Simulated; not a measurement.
Geometry optimisation, UKS PBE0/def2-SVP.

The input (input.yaml):

```yaml
crystal:
  periodic: [false, false, false]
  atoms:
    - { symbol: Al, position_ang: [0.0, 0.0, 0.0] }
    - { symbol: H, position_ang: [0.0, 0.0, 1.81] }
    - { symbol: O, position_ang: [1.5415, 0.0, -0.89] }
    - { symbol: H, position_ang: [1.8414, -0.9519, -1.0449] }
    - { symbol: H, position_ang: [-1.351, 0.0, -0.78] }
    - { symbol: F, position_ang: [0.0, 0.0, 3.03] }
magnetization:
  spin_polarized: true
  initial_magnetization: 1
basis:
  gaussian: { orbitals: def2-SVP }
hamiltonian:
  xc: pbe0
relax:
  f_tol: 0.15
  max_steps: 25
  restrain:
    - { distance: [1, 5], at: 2.12, k: 30.0 }
    - { distance: [0, 1], at: 1.56, k: 30.0 }
```

Run as:

```bash
$ dft run input.yaml --threads 1 --pin off --max-ram 2048MiB --backend cpu --events-out ev --progress --plain --runs-dir out
```

Problem. Where does it end, and by what steps?

Solution. The run ended unconverged. The restraints hold the end off the free minimum; the threshold counts their pulls, which the force column leaves out. Restrained pairs: H2–F6 (1.22 → 2.14 Å), Al1–H2 (1.81 → 1.63 Å). After 24 steps the energy has fallen by 1.913 eV (the restraints' own energy left out); H2 moved furthest, 1.41 Å.

```csv
step,energy less start (eV),largest force component (eV/Å),accepted
0,0.0000,2.985,yes
1,0.6303,1.454,yes
2,0.9508,2.016,yes
3,0.9670,0.917,yes
4,0.9213,0.940,yes
5,0.8410,0.836,yes
6,0.7608,0.865,yes
7,0.7239,0.848,yes
8,0.7037,0.618,yes
9,0.6417,0.791,yes
10,0.5548,0.951,yes
11,0.4105,1.179,yes
12,0.1219,1.988,yes
13,-0.0918,4.841,yes
14,-1.0954,4.157,yes
15,-1.5120,5.460,yes
16,-1.7235,1.492,yes
17,-1.7764,1.579,yes
18,-1.8050,1.620,yes
19,-1.8186,1.590,yes
20,-1.8494,1.507,yes
21,-1.8948,1.420,yes
22,-1.8574,1.619,yes
23,-1.9134,1.476,yes
24,-1.9753,1.298,no
```

```xyz
6
Properties=species:S:1:pos:R:3
Al 0.005 -0.171 0.397
H 0.117 1.253 1.174
O 1.207 -0.581 -0.755
H 2.015 -1.048 -0.552
H -1.438 0.331 -0.105
F 0.126 -0.736 1.966
```

Time of the run: 45 s on 1 thread of Intel(R) Xeon(R) 6975P-C (Granite Rapids), with other jobs on the host, peak memory 0.16 GiB.
